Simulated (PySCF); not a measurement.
# Worked example for 1-chloro-2-fluoroethane: homolysis of bond C2–H

Structure: `FCCCl` (C2H4ClF). Non-hydrogen atoms are numbered in `[F:1][CH2:2][CH2:3][Cl:4]`.

These are calculated values, M06-2X/def2-TZVP in PySCF (grid level 3) at geometries from PBE0-D3(BJ)/def2-SVP. Zero-point and thermal terms (298.15 K, 1 bar) come from unscaled PBE0-D3(BJ)/def2-SVP harmonic frequencies, with soft modes damped to free rotors in the entropy.

Step: `FCCCl` → `F[CH]CCl` + H•.

```
 species  charge  multiplicity       E / Eh
   FCCCl       0             1  -638.655193
F[CH]CCl       0             2  -637.991622
      H•       0             2    -0.498148
```

Thermal terms, products less reactant: Δ(H − E) = -30.86 kJ/mol, Δ(G − E) = -67.36 kJ/mol. 1 Eh = 2625.50 kJ/mol.

Q: What are ΔE, ΔH and ΔG of this step?

A: ΔE = 0.165423 Eh = 434.32 kJ/mol; ΔH = 403.5 kJ/mol; ΔG = 367.0 kJ/mol, all in the gas phase at 298.15 K and 1 bar. The digits show the arithmetic; the method itself can be off by 10 kJ/mol or more.

Note: spin-orbit coupling is left out of the energies, which matters for open shells on the heavier atoms.

Time and hardware: 4 timed runs behind this needed 0.06 s to 8 min of wall time each, on one thread of Arm Neoverse V2 or Intel Xeon Platinum 8581C. The hosts were shared, so the times are rough.
